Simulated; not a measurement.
fcc Pd, treated with PBEsol (plane waves, PAW).

Settings: plane-wave cutoff 520 eV, 28×28×28 k mesh, Fermi–Dirac smearing 0.04 eV (set by the program), scalar-relativistic PAW data made under PBE.

Computed at the level's own relaxed cell.

Hill averages of the elastic tensor: K = 203.7 GPa, G = 51.2 GPa. Volume 14.553 Å³/atom, mean atomic mass 106.420 u.

Q: Work out the density, the sound velocities of a polycrystal and the elastic Debye temperature, and Pugh's ratio at this level.

A: ρ = 1.66054 × 106.420/14.553 = 12.143 g/cm³. v_l = √[(K + 4G/3)/ρ] = 4.733 km/s and v_t = √(G/ρ) = 2.053 km/s. The mean follows from 3/v_m³ = 1/v_l³ + 2/v_t³: v_m = 2.319 km/s. Θ_D = (ħ/k_B) v_m (6π²/V)^(1/3) = 76.38 K Å s/km × 2.319 × 1.5965 Å⁻¹ = 283 K, counting all atoms of the cell. K/G = 3.98, to be set beside Pugh's rough bound of 1.75 between brittle and ductile metals.
